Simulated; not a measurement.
Input file:

```yaml
crystal:
  periodic: [false, false, false]
  atoms:
    - {symbol: Si, position_ang: [0.000000, 0.000000, 0.000000]}
    - {symbol: Cl, position_ang: [0.000000, 0.000000, 1.856000]}
basis:
  gaussian: {orbitals: def2-SVP}
magnetization: {spin_polarized: false, initial_magnetization: 1}
correlation: {method: sc_nevpt2, electrons: outside_noble_gas, active_space: {window: {electrons: 1, orbitals: 4}, states: [{multiplicity: 2, weights: [0.5, 0.5]}], root: 1}}
output: {forces: true}
```

```sh
$ dft run in.yaml --threads 1 --pin off --events-out ev --progress --plain --max-ram 2393MiB
```

The program prints:

```
517 factors; integrals over basis functions are off by at most 1.7e-7 eV
mean field evaluation 1: about -20357.9243 eV, gradient 7.7e0 eV
mean field evaluation 2: about -20357.9258 eV, gradient 7.7e0 eV
mean field evaluation 4: about -20358.2054 eV, gradient 8.7e-1 eV
mean field evaluation 8: about -20358.2098 eV, gradient 1.8e-4 eV
mean field evaluation 16: about -20358.2098 eV, gradient 1.0e-6 eV
mean field -20358.20978378 eV, -748.1504102636 hartree, gradient 1.3e-6 eV, S^2 0.750000; 2 other end points of the search recorded, 0 dependent functions left out
reference -20358.20978378 eV, -748.1504102636 hartree; 16, 15 occupied and 20, 21 virtual orbitals, 517 factors
state -20358.19864822 eV, -748.1500010393 hartree
state -20358.19864822 eV, -748.1500010393 hartree
state -20358.19864822 eV, -748.1500010393 hartree; corrected -20363.56694649 eV, -748.3472823620 hartree
state -20358.19864822 eV, -748.1500010393 hartree; corrected -20363.56694649 eV, -748.3472823620 hartree
WARN: 2 active orbitals are nearly empty or full. The corrections depend on them more than the energy does, and are more stable in an active space without them
the calculation of the forces begins
Error: an active orbital is full or empty, and SC-NEVPT2 has no forces then: leave it out of the active space
```

The run gave no result to rely on (stopped by an error).

Ran on 1 thread of AMD EPYC 9R45, shared host: 0.33 s wall, 0.1 GiB peak host memory.
